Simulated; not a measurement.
System: CH$_{2}$Cl$_{2}$, charge 0, singlet. CH2Cl2 (dichloromethane, SMILES ClCCl).
B3LYP-D3(BJ)/def2-TZVP minimum from the program:
```xyz
5

C      0.0039     0.0052     0.7673
Cl    -0.0175     1.4825    -0.2263
Cl     0.0153    -1.4855    -0.2061
H     -0.8904    -0.0005     1.3784
H      0.9045     0.0193     1.3690
```

Property: enthalpy of formation at 298 K (by atomisation, with harmonic B3LYP-D3(BJ) thermal terms and the atoms' measured values of the G2/97 table; no spin-orbit terms), in kcal/mol. Open shells are spin-unrestricted; no spin-orbit coupling. CBS(X,Y): correlation extrapolated as X^-3, Hartree-Fock from the larger set (Q,5: extrapolated as (X+1)exp(-9√X)). A bracket is a step between two methods taken in the basis named. The functionals are non-relativistic, so their misses hold any scalar relativity. Double hybrids freeze cores in their MP2 part. 'core' is core correlation in cc-pwCVTZ (1s frozen past Ne), 'X2C' scalar relativity in cc-pVTZ-DK, both at CCSD(T). For partners of very few electrons the exact lower level stands in for a higher one.

Measured: -22.6 kcal/mol, -94.7 kJ/mol (Active Thermochemical Tables 1.112 (ions: stationary electron), as tabulated in the package chemicals); atomic spin-orbit terms, which the calculations lack, would raise the computed values.

Question: How far off this value is PBE/def2-TZVPD, in which direction, and which of these levels come nearer: PBE0/def2-TZVPD, B2PLYP/def2-TZVPD, CCSD(T)/CBS(cc-pV(Q+d)Z,cc-pV(5+d)Z) + core + X2C?

Answer: PBE gives -33.4 kcal/mol, 10.8 kcal/mol below it. Errors of the others: PBE0/def2-TZVPD -3.0; B2PLYP/def2-TZVPD 6.2; CCSD(T)/CBS(cc-pV(Q+d)Z,cc-pV(5+d)Z) + core + X2C -2.1; CCSD(T)/CBS(cc-pV(Q+d)Z,cc-pV(5+d)Z) + [CCSDT(Q) - CCSD(T)]/cc-pV(D+d)Z + core + X2C -2.4 kcal/mol. Nearer than PBE: PBE0/def2-TZVPD, B2PLYP/def2-TZVPD, CCSD(T)/CBS(cc-pV(Q+d)Z,cc-pV(5+d)Z) + core + X2C, CCSD(T)/CBS(cc-pV(Q+d)Z,cc-pV(5+d)Z) + [CCSDT(Q) - CCSD(T)]/cc-pV(D+d)Z + core + X2C.
